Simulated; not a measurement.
A made-up structure of C$_{3}$H$_{4}$N (charge -1), singlet:

C1  (-1.324, -0.074, 0.737)
N2  (-0.580, 0.999, 0.937)
C3  (0.506, 0.574, 0.044)
C4  (-0.287, -0.704, -0.250)
H5  (0.681, 1.251, -0.812)
H6  (1.481, 0.441, 0.545)
H7  (-0.640, -0.837, -1.282)
H8  (-0.562, 1.873, 1.463)
(Å)

It is relaxed with PBE-D4/def2-SVPD and then PBE0-D4/def2-TZVPD. Atoms count as bonded within 1.22 times the sum of their covalent radii (H–H: 0.88 Å). The end point is not checked to be a true minimum.

Problem. Does its bonding change? (Judge from chemistry; the calculation decides.)

Solution. By the calculation: No: no bond forms or breaks.

Where it ends: The first stage lowers the energy by 0.93 eV in 10 steps. It ends as C₃H₄N ([C]1[CH][CH2][NH]1), total charge -1:
```xyz
8
angstrom
C -1.4258 0.0309 0.5695
N -0.6195 1.2641 0.7837
C 0.4656 0.6997 -0.0516
C -0.4813 -0.4332 -0.3123
H 0.7711 1.3603 -0.8864
H 1.3791 0.4567 0.5210
H -0.4475 -1.2761 -0.9989
H -0.3684 1.4206 1.7573
```

Labels in which every atom is bracketed show which atoms are joined, not bond orders.

For scale, one of the runs: PBE0-D4/def2-TZVPD relaxation, 184 basis functions, launched by `dft run in.yaml --threads 2 --pin off --events-out ev --progress --plain --max-ram 4352MiB`. The run took about 29 s on 2 CPU threads of an Arm Neoverse V1 (shared host).
